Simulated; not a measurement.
Results of PBE (plane waves, PAW) for bcc W.

Numerical settings: plane-wave cutoff 500 eV, 18×8×1 k mesh (along the axes of the cell as run), Fermi–Dirac smearing 0.1 eV, scalar-relativistic PAW data made under PBE.

Problem. Estimate the surface energy of the (210) face and work function of the (210) face that the calculation returns.

Solution. 
- surface energy of the (210) face = 3.72 J/m²
- work function of the (210) face = 4.29 eV

The slab of 20 atoms is relaxed and unreconstructed.

Spin–orbit coupling is not included.

The computed numbers hold no vibrational or temperature effects.

Computing time: roughly 2.2 core-hours.

The program is a code for electronic structure.
